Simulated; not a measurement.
# ScZn: from a trial structure to a relaxed crystal

Method: DFT PBE, scalar-relativistic, plane waves, PAW. Cutoff 420 eV, Γ-centred k mesh, Gaussian smearing, no spin polarisation in the final step.

The start puts ScZn on the nickel arsenide structure type (P6_3/mmc, No. 194), with Sc in place of Ni, Zn in place of As, at a guessed volume.

```
CELL_PARAMETERS angstrom
3.88012 0.00000 0.00000
-1.94006 3.36028 0.00000
0.00000 0.00000 5.54302
ATOMIC_POSITIONS crystal
Sc 0.00000 0.00000 0.00000
Sc 0.00000 0.00000 0.50000
Zn 0.33333 0.66667 0.25000
Zn 0.66667 0.33333 0.75000
```

Cell and atoms relax at zero pressure; the relaxation can't lower the symmetry of the start. After a coarse first stage the cell is made exact in the group found at 0.06 Å.

Energies over the elements count from the elements' standard structures at the same level, with no empirical corrections.

**Question.** What does it relax into?

**Answer.** It keeps P6_3/mmc (No. 194), but not the shape of the type it started on. Conventional cell: a = 3.306 Å, c = 8.776 Å. Around Sc lie 6 Zn at 2.91 Å and 6 Sc at 3.31 Å; around Zn lie 6 Sc at 2.91 Å and 6 Zn at 3.31 Å.

Space group P6_3/mmc (No. 194). a = 3.306 Å, b = 3.306 Å, c = 8.776 Å, α = 90.00°, β = 90.00°, γ = 120.00°
| atom | site | symmetry | x | y | z |
| --- | --- | --- | --- | --- | --- |
| Sc | 2a | -3m. | 0.0000 | 0.0000 | 0.0000 |
| Zn | 2c | -6m2 | 0.3333 | 0.6667 | 0.2500 |

**Question.** What are its volume, energy, density and gap?

**Answer.** The volume per atom is 20.77 Å³. The density is 4.41 g/cm³ and the energy over the elements is -0.08 eV/atom. The gap on the 18×18×6 mesh is 0 eV (a metal).

The final run used a 18×18×6 mesh on its 4-atom cell and 0.10 eV smearing. For metals, differences of a few meV/atom aren't resolved. A structure relaxed within its symmetry needn't be a true minimum. The steps took of the order of 2.3 core-minutes in all.